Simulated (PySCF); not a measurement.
Gas-phase reaction: 4 C₃H₆ (propylene) → 3 C₄H₈ (1-butene)

Computed with PySCF and rigid-rotor harmonic-oscillator thermochemistry at 1 bar. Table values come from the NASA 1993 polynomials. † marks an energy on the PBE0/def2-TZVP geometry and frequencies. All species are closed-shell singlets. B3LYP is the form with VWN-RPA correlation.

Levels: a) M06-2X/def2-TZVP†; b) BLYP/def2-TZVP†; c) B3LYP/def2-TZVP†.

**Question.** Order the levels by the distance of their ΔH°(298 K) from the table for this reaction, closest first.

**Answer.** a (-3 kJ), c (+32 kJ), b (+51 kJ)

The table gives -80 kJ. The order holds for this reaction alone, and for the 1993 entries, some of which have been revised since.
